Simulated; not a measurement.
The input, for the program:

```yaml
crystal:
  periodic: [false, false, false]
  atoms:
    - {symbol: Si, position_ang: [0.000000, -0.063331, 1.159273]}
    - {symbol: Mg, position_ang: [0.000000, 0.012806, -1.375338]}
    - {symbol: H, position_ang: [0.000000, 1.455896, 0.861970]}
basis:
  gaussian: {orbitals: STO-3G, fitting: {mean_field: def2-universal-jkfit}}
magnetization: {spin_polarized: false, initial_magnetization: 1}
hamiltonian: {xc: hf}
scf: {lower_state_search: full}
output: {forces: true, orbitals: {seedname: orbitals}}
```

```sh
$ dft run in.yaml --threads 1 --pin off --events-out ev --progress --plain --max-ram 2393MiB
```

Output:

```
258 factors; integrals over basis functions are off by at most 7.5e-3 eV
mean field evaluation 1: about -13146.1747 eV, gradient 5.4e0 eV
mean field evaluation 2: about -13146.2962 eV, gradient 1.0e0 eV
mean field evaluation 4: about -13146.3009 eV, gradient 2.1e-4 eV
mean field evaluation 8: about -13144.4204 eV, gradient 6.9e0 eV
mean field evaluation 16: about -13145.5923 eV, gradient 7.2e-1 eV
mean field evaluation 32: about -13130.4143 eV, gradient 2.9e1 eV
mean field -13146.30093710 eV, -483.1176485555 hartree, gradient 8.3e-6 eV, S^2 0.750000; 4 other end points of the search recorded, 0 dependent functions left out
the calculation of the forces begins
reference -13146.30093710 eV, -483.1176485555 hartree; 14, 13 occupied and 5, 6 virtual orbitals, 258 factors
Total energy: -13146.30093710 eV, -483.1176485555 hartree
Atom 0 at     0.000000    -0.063331     1.159273 Å, force    -0.000000     1.635645    -1.753273 eV/Å
Atom 1 at     0.000000     0.012806    -1.375338 Å, force     0.000000    -0.282636     1.070614 eV/Å
Atom 2 at     0.000000     1.455896     0.861970 Å, force     0.000000    -1.353008     0.682658 eV/Å
Dipole moment:    -0.000000    -0.065599    -1.018235 e Å
```

Forces (eV/Å):
```
Si   0.000  1.636 -1.753
Mg   0.000 -0.283  1.071
H    0.000 -1.353  0.683
```

Ran on 1 thread of Arm Neoverse V1, shared host: 0.21 s wall, 0.06 GiB peak host memory.
